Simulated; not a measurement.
Cohesive energy (eV/atom) of 21 transition metals, computed with PBE (plane waves, PAW) and with PBEsol (PAW). The set holds measured phases with no doubt noted on the run or the magnetic state but for the caveats below. 4 more of the class have both values but aren't in it, for one of these reasons: built or high-temperature cells, doubts on the run or the magnetic state, unlike cells, values of zero, layered or molecular crystals. Solids without a value at one level (not run, failed, or a magnetic order lost), or held back for tests, aren't counted.

All rows, in order of the shift (worked out from unrounded values):

```tsv
solid	PBE	PBEsol	shift (eV/atom)
hcp Sc	4.12	4.54	+0.42
hcp Y	4.19	4.61	+0.43
hcp Ti	5.28	5.83	+0.55
fcc Cu	3.52	4.08	+0.55
fcc Ag	2.53	3.09	+0.56
hcp Zr	6.20	6.79	+0.60
hcp Hf	6.41	7.06	+0.65
fcc Au	3.05	3.73	+0.69
fcc Ni	4.76	5.47	+0.72
fcc Pd	3.71	4.44	+0.73
bcc Fe	4.91	5.67	+0.76
bcc W	8.40	9.18	+0.78
bcc Mo	6.31	7.12	+0.81
hcp Co	5.02	5.84	+0.82
bcc Ta	8.13	8.95	+0.82
hcp Tc	6.91	7.85	+0.94
fcc Rh	5.73	6.68	+0.95
hcp Re	7.84	8.82	+0.97
hcp Ru	6.76	7.77	+1.02
fcc Ir	7.34	8.39	+1.05
hcp Os	8.41	9.49	+1.08
```

The shift from PBE to PBEsol has a median of +0.76 eV/atom, and eight in ten lie between +0.55 eV/atom and +1.02 eV/atom; PBEsol is the larger in 21 of 21. Each level is at its own cell, so the shift holds the change of volume too.

The program's runs of these crystals have no spin polarisation, but for bcc Fe, hcp Co, fcc Ni.

Density-functional runs with spin start from parallel moments for bcc Fe, parallel moments for hcp Co, parallel moments for fcc Ni.

Spin–orbit coupling is left out, also for the solids with elements from indium on (bcc Ta, hcp Os, bcc W, fcc Ir, hcp Re, hcp Hf, fcc Au); its size isn't shown.

Free atoms are spin-polarised, in the lowest state found; at levels without +SOC their spin–orbit coupling is left out. Each level is taken at its own relaxed cell. The program's density-functional and Hartree–Fock values are scalar-relativistic unless marked +SOC, with PAW data made under PBE.

The program is a first-principles code.
